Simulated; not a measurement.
Input file for the program: R-wB97M-V/def2-TZVPPD on NH3 (SMILES N) with ghost functions, monomers drawn apart or pushed together. Files ending in .json are basis or fitting sets from the Basis Set Exchange.

Input:
```yaml
crystal:
  periodic: [false, false, false]
  atoms:
    - {symbol: N, position_ang: [0.03820228, 0.17655272, 0.30490449]}
    - {symbol: H, position_ang: [-0.23874454, -0.74046460, -0.02745915]}
    - {symbol: H, position_ang: [-0.60024194, 0.85723204, -0.09151782]}
    - {symbol: H, position_ang: [0.96518207, 0.37179989, -0.05658345]}
basis:
  gaussian:
    orbitals: def2-TZVPPD.json
    ghost_atoms:
      - {symbol: F, position_ang: [0.01193039, 0.26962672, 2.77340592]}
      - {symbol: H, position_ang: [0.02217107, 0.23337482, 1.81194138]}
hamiltonian:
  xc: {name: wB97M-V}
scf: {lower_state_search: off}
```

The log:

```
WARN dft: RAYON_NUM_THREADS=2 ignored (pool sized by the plan → 2); use --threads N
Functional definition: wB97M-V
these checks for a lower state are left out or cut short: stability, starts, cluster_reference, orbital_swaps, neighbouring_geometries, increment
integrals: 0.05 GiB planned
600 factors; their error is unknown
integrals: 0.08 GiB planned
194 factors; integrals over basis functions are off by at most 4.0e-5 eV
mean field: 0.51 GiB planned
mean field evaluation 1: about -1535.2527 eV, gradient 4.5e1 eV
mean field evaluation 2: about -1535.4994 eV, gradient 4.2e1 eV
mean field evaluation 4: about -1538.8914 eV, gradient 2.4e-1 eV
mean field evaluation 8: about -1538.8910 eV, gradient 2.4e-2 eV
mean field evaluation 16: about -1538.8910 eV, gradient 2.8e-6 eV
mean field -1538.89104693 eV, -56.5532028768 hartree, gradient 2.8e-6 eV, S^2 0.000000; 0 other end points of the search recorded, 0 dependent functions left out
reference -1538.89108307 eV, -56.5532042048 hartree; 5, 5 occupied and 140, 140 virtual orbitals, 600 factors
Total energy: -1538.89108307 eV, -56.5532042048 hartree
Checks for a lower state left out: stability, starts, cluster_reference, orbital_swaps, neighbouring_geometries, increment
```

The calculation finished and met its thresholds.

Cost: roughly 2.3 core-seconds.
